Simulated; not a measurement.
Two isomers of C6H10: A = `C1=CCCCC1`, B = `CC1CC=CC1`.

Computed with an electronic-structure code on PBE0-D4/def2-TZVP structures; ΔE is electronic, products minus reactants. CCSD(T)/CBS is the MP2 limit (def2-TZVPP, def2-QZVPP) plus CCSD(T) − MP2 in def2-TZVPP, frozen cores. Functionals use def2-TZVPP. B3LYP here is the variant with VWN-RPA as its local correlation; programs differ in this.

A:

Z-matrix (Å, degrees):
```
C
C 1 1.497
C 1 1.523 2 111.9
H 1 1.099 2 109.3 3 122.3
H 1 1.095 2 109.5 3 -122.7
C 2 1.329 1 123.4 3 -13.8
H 2 1.087 1 117.3 3 165.9
C 3 1.521 1 110.8 2 44.6
H 3 1.096 1 109.1 2 -75.4
H 3 1.093 1 110.3 2 167.6
C 6 1.497 2 123.4 1 -2.1
H 6 1.087 2 119.3 1 178.3
H 8 1.093 3 110.8 1 176.0
H 8 1.096 3 109.0 1 58.8
H 11 1.095 6 109.5 2 -136.4
H 11 1.099 6 109.3 2 108.6
```

B:

Z-matrix (Å, degrees):
```
C
C 1 1.515
H 1 1.094 2 110.7
H 1 1.093 2 111.4 3 -119.9
H 1 1.093 2 111.4 3 119.9
C 2 1.540 1 114.5 3 -60.4
C 2 1.540 1 114.5 3 60.4
H 2 1.096 1 108.7 3 180.0
C 6 1.500 2 103.3 1 148.3
H 6 1.099 2 111.2 1 29.9
H 6 1.094 2 112.4 1 -89.1
C 7 1.500 2 103.3 1 -148.3
H 7 1.094 2 112.4 1 89.1
H 7 1.099 2 111.2 1 -29.9
H 9 1.084 6 123.3 2 168.3
H 12 1.084 7 123.3 2 -168.2
```

**Question.** Which is lower in electronic energy at CCSD(T)/CBS, and by how much? (Best estimate.)

**Answer.** The calculation gave: A, by 3.3 kcal/mol.

**Question.** Give E(B) − E(A) in kcal/mol with PBE0-D4, CCSD/def2-TZVPP, HF/def2-TZVPP, B3LYP, CCSD(T)/def2-SVP, B2PLYP, MP2/def2-TZVPP. (Estimate.)

**Answer.** Computed: PBE0-D4 3.8, CCSD/def2-TZVPP 3.4, HF/def2-TZVPP 3.9, B3LYP 3.7, CCSD(T)/def2-SVP 3.9, B2PLYP 3.5, MP2/def2-TZVPP 2.9. None reverses the order clearly.

**Question.** Does the order hold for the free energy at 298.15 K (harmonic terms from PBE0-D4)? (An estimate is asked.)

**Answer.** The calculation gave: Yes: G(B) − G(A) = +1.6 kcal/mol.

Largest T1 diagnostic: 0.010.

Leaving LDA and LC-ωPBE aside and taking each functional with its dispersion term where it has one, the values, not all of them listed here, spread over 1.0 kcal/mol, from B97M-V to BHLYP-D4. LDA lies +1.1 kcal/mol from PBE without D4. From BLYP to BHLYP (50 % exact exchange), in def2-TZVPP and without D4, E(B) − E(A) moves by +0.8 kcal/mol.

Wall times of runs on species here (16 atoms): B97M-V/def2-TZVPP single point (2 runs), 2.3 to 13 s each; CCSD(T)/def2-SVP single point (2 runs), 1.5 to 15 s each; LC-wPBE/def2-TZVPP single point (2 runs), 1.6 to 15 s each; CCSD(T)/def2-TZVPP single point (2 runs), 5.5 to 25 s each; PBE0-D4/def2-TZVP relaxation (2 runs), 9 to 25 s each; PBE0-D4/def2-TZVP vibrational analysis (2 runs), 90 s to 3.4 min each. They ran on one NVIDIA H100 GPU, with 2 threads of AMD EPYC 7R13. The hosts and some GPUs were shared with other jobs. The program was a development build.
